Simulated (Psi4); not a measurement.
# One shape, several levels: H2O3 (trioxidane)

Aim: a comparison of 3 runs (SVWN5/cc-pVTZ, TPSS/cc-pVTZ, revPBE/cc-pVTZ) of H2O3 (trioxidane). 

The calculation is run with Psi4 1.11.

### 1 The system as given

H2O3 has 5 atoms, charge 0, and is taken as a singlet. SMILES: `OOO`. The O2–O3 distance was set to 1.613 Å, away from the relaxed value.

Bond lengths: O1–O2 1.402 Å, O1–H4 0.969 Å, O3–H5 0.969 Å. Angles: O2–O1–H4 102.4°. A long bond or contact: O2–O3 1.613 Å.

### 2 Energy and forces at SVWN5/cc-pVTZ (run 1)

The input, h2o3.xyz:

```xyz
5
H2O3
O     -0.095584     1.244393    -0.379252
O      0.717096     0.110673    -0.523172
O      0.061330    -1.080520     0.343910
H     -0.802764     1.076363    -1.019482
H      0.376540    -0.884730     1.238650
```

The input, h2o3.py:

```python
import psi4

psi4.set_memory('2200 MB')
psi4.set_num_threads(1)
psi4.set_output_file('output.dat', False)

with open('h2o3.xyz') as f:
    atoms = ''.join(f.readlines()[2:])
mol = psi4.geometry('0 1\n' + atoms + 'symmetry c1\nno_reorient\nno_com')

psi4.set_options({
    'basis': 'cc-pVTZ',
    'reference': 'rks',
    'puream': True,
    'e_convergence': 1e-09,
    'd_convergence': 1e-08,
    'scf_type': 'pk',
    'dft_radial_points': 99,
    'dft_spherical_points': 590,
})

E = psi4.gradient("scf", dft_functional={"name": "SVWN5", "x_functionals": {"LDA_X": {}}, "c_functionals": {"LDA_C_VWN": {}}}, molecule=mol)
print('gradient / Eh bohr^-1')
print(E.np.round(6))
```

Launch:

```
python h2o3.py
```

output.dat:

```text
[...]
  Running in c1 symmetry.
[...]
  Nuclear repulsion =   75.398031100954853
[...]
  Multiplicity = 1
[...]
  Nalpha       = 13
  Nbeta        = 13
[...]
    Number of basis functions: 118
[...]
   @RKS iter   1:  -224.99789480859155   -3.91050e-01   6.32258e-03 ADIIS/DIIS
[...]
   @RKS iter  12:  -225.18223903080883   -1.40687e-11   5.09669e-09 DIIS
[...]
    Orbital Energies [Eh]
    ---------------------
    Doubly Occupied:
       1A    -18.735226     2A    -18.698166     3A    -18.656243
       4A     -1.073761     5A     -0.918478     6A     -0.777115
       7A     -0.527482     8A     -0.445156     9A     -0.430787
      10A     -0.390867    11A     -0.294033    12A     -0.270832
      13A     -0.255014
[...]
  @RKS Final Energy:  -225.18223903080883
   => Energetics <=
    Nuclear Repulsion Energy =             75.3980311009548529
    One-Electron Energy =                -461.4194372078538890
    Two-Electron Energy =                 185.4538123136795775
    DFT Exchange-Correlation Energy =     -24.6146452375893929
    Empirical Dispersion Energy =           0.0000000000000000
    VV10 Nonlocal Energy =                  0.0000000000000000
    Total Energy =                       -225.1822390308088302
[...]
 Multipole Moments:
 ------------------------------------------------------------------------------------
     Multipole            Electronic (a.u.)      Nuclear  (a.u.)        Total (a.u.)
 ------------------------------------------------------------------------------------
 L = 1.  Multiply by 2.5417464519 to convert [e a0] to [Debye]
 Dipole X            :         -9.8972357            9.5176283           -0.3796074
 Dipole Y            :         -4.2603993            4.5126679            0.2522686
 Dipole Z            :          8.1631491           -8.0293405            0.1338086
 Magnitude           :                                                    0.4750221
[...]
  -Total Gradient:
     Atom            X                  Y                   Z
    ------   -----------------  -----------------  -----------------
       1       -0.023199589822     0.016308583674    -0.008070685312
       2        0.031576227859     0.016672895869    -0.033626241619
       3       -0.008900222917    -0.026654359578     0.039854248805
       4        0.009320965050     0.003667802446     0.009309665904
       5       -0.008798432099    -0.009996123879    -0.007467024081
[...]
```

On the terminal:

```text
gradient / Eh bohr^-1
[[-0.0232    0.016309 -0.008071]
 [ 0.031576  0.016673 -0.033626]
 [-0.0089   -0.026654  0.039854]
 [ 0.009321  0.003668  0.00931 ]
 [-0.008798 -0.009996 -0.007467]]
```

Wall time 16 s (1 thread of AMD EPYC 9B45 (Zen 5), shared host); peak memory 0.67 GiB.

### 3 Energy and forces at TPSS/cc-pVTZ (run 2)

The input, run.py:

```python
import psi4

psi4.set_memory(2200000000)
psi4.set_num_threads(1)
psi4.core.set_output_file('psi4.out', False)

mol = psi4.geometry("""
0 1
O     -0.095584     1.244393    -0.379252
O      0.717096     0.110673    -0.523172
O      0.061330    -1.080520     0.343910
H     -0.802764     1.076363    -1.019482
H      0.376540    -0.884730     1.238650
units angstrom
symmetry c1
no_reorient
no_com
""")

psi4.set_options({
    'basis': 'cc-pVTZ',
    'puream': True,
    'e_convergence': 1e-09,
    'd_convergence': 1e-08,
    'scf_type': 'pk',
    'dft_radial_points': 99,
    'dft_spherical_points': 590,
})

e_tot, wfn = psi4.gradient('tpss', return_wfn=True)
psi4.oeprop(wfn, 'DIPOLE', 'MAYER_INDICES', 'QUADRUPOLE', title='TPSS')
print('gradient / Eh bohr^-1')
print(e_tot.np.round(6))
print(f'energy = {wfn.energy():.10f} Eh')
for k, v in sorted(psi4.core.scalar_variables().items()):
    print(f'{k:45s} {v:18.10f}')
```

Launch:

```
python run.py
```

psi4.out:

```text
[...]
  Running in c1 symmetry.
[...]
  Nuclear repulsion =   75.398031100954853
[...]
  Multiplicity = 1
[...]
  Nalpha       = 13
  Nbeta        = 13
[...]
    Number of basis functions: 118
[...]
   @RKS iter   1:  -226.63559607212633   -4.66009e-01   6.18253e-03 ADIIS/DIIS
[...]
   @RKS iter  12:  -226.80996848990853   -3.46745e-12   2.13762e-09 DIIS
[...]
    Orbital Energies [Eh]
    ---------------------
    Doubly Occupied:
       1A    -19.007488     2A    -18.971810     3A    -18.933680
       4A     -1.090505     5A     -0.940867     6A     -0.798637
       7A     -0.519893     8A     -0.440843     9A     -0.426374
      10A     -0.391520    11A     -0.287670    12A     -0.269765
      13A     -0.257057
[...]
  @RKS Final Energy:  -226.80996848990853
   => Energetics <=
    Nuclear Repulsion Energy =             75.3980311009548529
    One-Electron Energy =                -461.7167708338922694
    Two-Electron Energy =                 185.8574369603472860
    DFT Exchange-Correlation Energy =     -26.3486657173184327
    Empirical Dispersion Energy =           0.0000000000000000
    VV10 Nonlocal Energy =                  0.0000000000000000
    Total Energy =                       -226.8099684899085275
[...]
  -Total Gradient:
     Atom            X                  Y                   Z
    ------   -----------------  -----------------  -----------------
       1       -0.006724085453    -0.002114112475    -0.006353194733
       2        0.012867830805     0.024812283576    -0.024030473420
       3       -0.005252401286    -0.016130333314     0.028278447704
       4        0.006344918555     0.002184230374     0.006210585439
       5       -0.007238456863    -0.008752018034    -0.004105098811
[...]
 Multipole Moments:
 ------------------------------------------------------------------------------------
     Multipole            Electronic (a.u.)      Nuclear  (a.u.)        Total (a.u.)
 ------------------------------------------------------------------------------------
 L = 1.  Multiply by 2.5417464519 to convert [e a0] to [Debye]
 Dipole X            :         -9.8795310            9.5176283           -0.3619027
 Dipole Y            :         -4.2793683            4.5126679            0.2332996
 Dipole Z            :          8.1578213           -8.0293405            0.1284809
 Magnitude           :                                                    0.4493435
 L = 2.  Multiply by 1.3450342976 to convert [e a0^2] to [Debye ang]
 Quadrupole XX       :        -29.9039300           17.8667771          -12.0371529
 Quadrupole XY       :          6.0331575           -7.2992393           -1.2660819
[...]
```

On the terminal:

```text
gradient / Eh bohr^-1
[[-0.006724 -0.002114 -0.006353]
 [ 0.012868  0.024812 -0.02403 ]
 [-0.005252 -0.01613   0.028278]
 [ 0.006345  0.002184  0.006211]
 [-0.007238 -0.008752 -0.004105]]
energy = -226.8099684899 Eh
CURRENT ENERGY                                   -226.8099684899
CURRENT REFERENCE ENERGY                         -226.8099684899
DD SOLVATION ENERGY                                 0.0000000000
DFT FUNCTIONAL TOTAL ENERGY                      -226.8099684899
DFT TOTAL ENERGY                                 -226.8099684899
DFT VV10 ENERGY                                     0.0000000000
DFT XC ENERGY                                     -26.3486657173
GRID ELECTRONS ALPHA                               13.0000000738
GRID ELECTRONS BETA                                13.0000000738
GRID ELECTRONS TOTAL                               26.0000001476
NUCLEAR REPULSION ENERGY                           75.3980311010
ONE-ELECTRON ENERGY                              -461.7167708339
PCM POLARIZATION ENERGY                             0.0000000000
PE ENERGY                                           0.0000000000
SCF ITERATION ENERGY                             -226.8099684899
SCF ITERATIONS                                     12.0000000000
SCF TOTAL ENERGY                                 -226.8099684899
TWO-ELECTRON ENERGY                               185.8574369603
XC GRID RADIAL POINTS                              99.0000000000
XC GRID SPHERICAL POINTS                          590.0000000000
XC GRID TOTAL POINTS                           282056.0000000000
```

Wall time 39 s (1 thread of AMD EPYC 9B45 (Zen 5), shared host); peak memory 0.7 GiB.

### 4 A single-point energy at revPBE/cc-pVTZ (run 3)

The input, h2o3.in:

```
memory 2.2 GB

molecule molecule1 {
  0 1
  O     -0.18062758     2.35156196    -0.71668241
  O      1.35511505     0.20914166    -0.98865180
  O      0.11589690    -2.04188687     0.64989571
  H     -1.51700410     2.03403128    -1.92654177
  H      0.71155747    -1.67189739     2.34070926
  units bohr
  symmetry c1
}

set puream true
set e_convergence 1e-09
set d_convergence 1e-08
set scf_type pk
set dft_radial_points 99
set dft_spherical_points 590

E, wfn = energy('revpbe/cc-pVTZ', return_wfn=True)
oeprop(wfn, 'LOWDIN_CHARGES', 'MAYER_INDICES', 'MULLIKEN_CHARGES')
print_variables()
```

Launch:

```
psi4 -n 1 h2o3.in h2o3.out
```

h2o3.out:

```text
[...]
  Running in c1 symmetry.
[...]
  Nuclear repulsion =   75.398031125481339
[...]
  Multiplicity = 1
[...]
  Nalpha       = 13
  Nbeta        = 13
[...]
    Number of basis functions: 118
[...]
   @RKS iter   1:  -226.54562120917865   -4.34330e-01   6.17506e-03 DIIS/ADIIS
[...]
   @RKS iter  12:  -226.72212228861568   -8.07177e-12   3.43156e-09 DIIS
[...]
    Orbital Energies [Eh]
    ---------------------
    Doubly Occupied:
       1A    -18.885224     2A    -18.850951     3A    -18.810167
       4A     -1.071695     5A     -0.919956     6A     -0.779682
       7A     -0.514675     8A     -0.433935     9A     -0.419404
      10A     -0.382870    11A     -0.282081    12A     -0.260625
      13A     -0.246722
[...]
  @RKS Final Energy:  -226.72212228861568
   => Energetics <=
    Nuclear Repulsion Energy =             75.3980311254813387
    One-Electron Energy =                -461.6275679259464368
    Two-Electron Energy =                 185.7476824320968944
    DFT Exchange-Correlation Energy =     -26.2402679202474651
    Empirical Dispersion Energy =           0.0000000000000000
    VV10 Nonlocal Energy =                  0.0000000000000000
    Total Energy =                       -226.7221222886156795
[...]
 Multipole Moments:
 ------------------------------------------------------------------------------------
     Multipole            Electronic (a.u.)      Nuclear  (a.u.)        Total (a.u.)
 ------------------------------------------------------------------------------------
 L = 1.  Multiply by 2.5417464519 to convert [e a0] to [Debye]
 Dipole X            :          0.4363902           -0.7927665           -0.3563763
 Dipole Y            :          0.2345817            0.0077368            0.2423185
 Dipole Z            :         -0.4110722            0.5319970            0.1209248
 Magnitude           :                                                    0.4475993
[...]
  Mulliken Charges: (a.u.)
   Center  Symbol    Alpha    Beta     Spin     Total
       1     O     4.06868  4.06868  0.00000 -0.13736
       2     O     4.03042  4.03042  0.00000 -0.06084
       3     O     4.12639  4.12639  0.00000 -0.25277
       4     H     0.38710  0.38710  0.00000  0.22581
       5     H     0.38742  0.38742  0.00000  0.22517
   Total alpha = 13.00000, Total beta = 13.00000, Total charge =  0.00000
  Lowdin Charges: (a.u.)
   Center  Symbol    Alpha    Beta     Spin     Total
       1     O     3.87522  3.87522  0.00000  0.24956
[...]
```

It took 13 s on 1 thread of AMD EPYC 9B45 (Zen 5), shared host; peak memory 0.7 GiB.

### 5 The series

```csv
run,level,task,energy (Eh),dipole moment (D),HOMO energy (eV),LUMO energy (eV),wall time
1,SVWN5/cc-pVTZ,gradient,-225.182239,1.21,-6.94,-3.45,16 s
2,TPSS/cc-pVTZ,gradient,-226.809968,1.14,-6.99,-2.98,39 s
3,revPBE/cc-pVTZ,energy,-226.722122,1.14,-6.71,-3.01,13 s
```

### 6 Outcome

| quantity | value |
| --- | --- |
| run 3: total energy | -226.72212 Eh |
| run 3: dipole moment | 1.14 D |
| run 3: HOMO energy | -6.71 eV |
| run 3: LUMO energy | -3.01 eV |
| run 3: HOMO–LUMO gap | 3.71 eV |

In words: The dipole moment (its size) runs from 1.14 D (revPBE/cc-pVTZ) to 1.21 D (SVWN5/cc-pVTZ). The HOMO–LUMO gap runs from 3.49 eV (SVWN5/cc-pVTZ) to 4.02 eV (TPSS/cc-pVTZ). Totals of different functionals can't be ranked against each other. All runs together took 67 s, the longest 39 s.
